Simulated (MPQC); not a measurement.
# C2H2F2 (vinylidene fluoride) at MP2-R12/A'/DZP (Dunning) (abs method ABS+, aux basis aug-cc-pVTZ)

What is the energy change on altering one bond length of C2H2F2 (vinylidene fluoride) at MP2-R12/A'/DZP (Dunning) (abs method ABS+, aux basis aug-cc-pVTZ)? 

The results are computed with MPQC 2.3.1.

### Step 1. Starting point

C2H2F2 has 6 atoms, charge 0, and is taken as a singlet. SMILES: `C=C(F)F`. The shape is that of a PBE0-D4/def2-TZVP optimisation.

Bond lengths: C1–C2 1.315 Å, C2–F3 1.313 Å, C2–F4 1.313 Å, C1–H5 1.079 Å, C1–H6 1.079 Å. Angles: C1–C2–F3 125.2°, C1–C2–F4 125.2°, F3–C2–F4 109.6°, C2–C1–H5 119.7°, C2–C1–H6 119.7°, H5–C1–H6 120.6°.

### Step 2. The energy at MP2-R12/A'/DZP (Dunning) (abs method ABS+, aux basis aug-cc-pVTZ)

Contents of job.in:

```
% emacs should use -*- KeyVal -*- mode
molecule<Molecule>: (
  symmetry = c1
  unit = angstrom
  { atoms geometry } = {
    C  [ -0.115900       0.471000      -0.544400 ]
    C  [ 0.105000      -0.394600       0.420100 ]
    F  [ -0.454900      -0.363600       1.607600 ]
    F  [ 0.919200      -1.422100       0.343000 ]
    H  [ 0.394200       0.360600      -1.488400 ]
    H  [ -0.805600       1.284800      -0.384200 ]
  }
)
basis<GaussianBasisSet>: (
  name = "DZP (Dunning)"
  molecule = $:molecule
)
mpqc: (
  checkpoint = no
  savestate = no
  restart = no
  do_energy = yes
  do_gradient = no
  optimize = no
  integrals<IntegralCints>: ()
  mole<MBPT2_R12>: (
    molecule = $:molecule
    basis = $:basis
    memory = 1000000000
    stdapprox = "A'"
    nfzc = 4
    abs_method = ABS+
    integrals<IntegralCints>: ()
    aux_basis<GaussianBasisSet>: (
      name = "aug-cc-pVTZ"
      molecule = $:molecule
    )
    reference<CLHF>: (
      molecule = $:molecule
      basis = $:basis
      total_charge = 0
      memory = 1000000000
      print_evals = yes
      maxiter = 60
      guess_wavefunction<CLHF>: (
        molecule = $:molecule
        total_charge = 0
        memory = 1000000000
        value_accuracy = 1e-3
        basis<GaussianBasisSet>: (
          name = "DZ (Dunning)"
          molecule = $:molecule
        )
      )
    )
  )
)
```

Command:

```sh
$ mpqc job.in > job.out
```

The program printed:

```text
MPQC: Massively Parallel Quantum Chemistry
                                   Version 2.3.1

  Using IntegralCints by default for molecular integrals evaluation

      CLSCF::init: total charge = 0

      docc = [ 16 ]
      nbasis = 44

  CLSCF::init: total charge = 0

  docc = [ 16 ]
  nbasis = 74

  Molecular formula C2H2F2

  MPQC options:
    matrixkit     = <ReplSCMatrixKit>
    restart       = no
    checkpoint    = no
    savestate     = no
    do_energy     = yes
    do_gradient   = no
    optimize      = no
    write_pdb     = no
    print_mole    = yes
    print_timings = yes

[... 30 lines left out ...]
      iter     1 energy = -273.8898776538 delta = 1.31115e-01
[... 2 lines left out ...]
      iter     4 energy = -275.7070490940 delta = 4.33470e-03
[... 13 lines left out ...]
  iter     1 energy = -275.7075019877 delta = 8.54458e-02
[... 2 lines left out ...]
  iter     4 energy = -275.8141598892 delta = 7.15506e-04
[... 2 lines left out ...]
  iter     7 energy = -275.8142100445 delta = 3.76280e-05
[... 2 lines left out ...]
  iter    10 energy = -275.8142101638 delta = 1.42420e-06
[... 2 lines left out ...]
  iter    13 energy = -275.8142101640 delta = 1.85110e-08
[... 236 lines left out ...]
    mp2-r12/a energy:              40.31 40.31
[... 32 lines left out ...]
  input:                            0.02  0.02
```

It took 41 s on 1 thread of Intel Xeon Platinum 8259CL at 2.50GHz (Skylake/Cascade Lake), shared host.

### Step 3. The distorted shape, same level

job.in, as its differences from that of step 2:

```diff
@@ -1,2 +1 @@
-% emacs should use -*- KeyVal -*- mode
 molecule<Molecule>: (
@@ -5,3 +4,3 @@
   { atoms geometry } = {
-    C  [ -0.115900       0.471000      -0.544400 ]
+    C  [ -0.126947       0.514287      -0.592633 ]
     C  [ 0.105000      -0.394600       0.420100 ]
@@ -9,4 +8,4 @@
     F  [ 0.919200      -1.422100       0.343000 ]
-    H  [ 0.394200       0.360600      -1.488400 ]
-    H  [ -0.805600       1.284800      -0.384200 ]
+    H  [ 0.383153       0.403887      -1.536633 ]
+    H  [ -0.816647       1.328087      -0.432433 ]
   }
```

Command:

```sh
$ mpqc job.in > job.out
```

The program printed:

```text
MPQC: Massively Parallel Quantum Chemistry
                                   Version 2.3.1

  Using IntegralCints by default for molecular integrals evaluation

      CLSCF::init: total charge = 0

      docc = [ 16 ]
      nbasis = 44

  CLSCF::init: total charge = 0

  docc = [ 16 ]
  nbasis = 74

  Molecular formula C2H2F2

  MPQC options:
    matrixkit     = <ReplSCMatrixKit>
    restart       = no
    checkpoint    = no
    savestate     = no
    do_energy     = yes
    do_gradient   = no
    optimize      = no
    write_pdb     = no
    print_mole    = yes
    print_timings = yes

[... 11 lines left out ...]
  nuclear repulsion energy =  116.7436975864
[... 19 lines left out ...]
      iter     2 energy = -275.6278219174 delta = 4.50161e-02
[... 2 lines left out ...]
      iter     5 energy = -275.7020896496 delta = 1.46955e-03
[... 13 lines left out ...]
  iter     2 energy = -275.8035038430 delta = 8.78677e-03
[... 2 lines left out ...]
  iter     5 energy = -275.8080409382 delta = 1.92635e-04
[... 2 lines left out ...]
  iter     8 energy = -275.8080506730 delta = 1.45729e-05
[... 2 lines left out ...]
  iter    11 energy = -275.8080506868 delta = 5.63726e-07
[... 2 lines left out ...]
  iter    14 energy = -275.8080506868 delta = 1.06428e-08
[... 236 lines left out ...]
    mp2-r12/a energy:              41.75 41.76
[... 32 lines left out ...]
  input:                            0.04  0.04
```

Run time: 42 s. Hardware: 1 thread of Intel Xeon Platinum 8259CL at 2.50GHz (Skylake/Cascade Lake), shared host.

### Step 4. Summary of results

Level: MP2-R12/A'/DZP (Dunning) (abs method ABS+, aux basis aug-cc-pVTZ), 4 core orbitals frozen.

| quantity | value |
| --- | --- |
| first shape: total energy | -276.65321 Eh |
| first shape: HOMO energy (Hartree–Fock orbitals) | -10.69 eV |
| first shape: LUMO energy (Hartree–Fock orbitals) | 4.66 eV |
| first shape: HOMO–LUMO gap (Hartree–Fock orbitals) | 15.35 eV |
| first shape: correlation energy (4 core orbitals frozen) | -839.0 mEh |
| distorted shape: total energy | -276.65047 Eh |
| distorted shape: HOMO energy (Hartree–Fock orbitals) | -10.29 eV |
| distorted shape: LUMO energy (Hartree–Fock orbitals) | 4.23 eV |
| distorted shape: HOMO–LUMO gap (Hartree–Fock orbitals) | 14.53 eV |
| distorted shape: correlation energy (4 core orbitals frozen) | -842.4 mEh |
| energy change with the C1–C2 bond stretched from 1.315 to 1.380 Å | 0.074 eV |

**Reading.** With the C1–C2 bond stretched from 1.315 to 1.380 Å the energy rises by 0.07 eV (7.2 kJ/mol). The first shape isn't relaxed at this level, so the change isn't measured from a minimum.
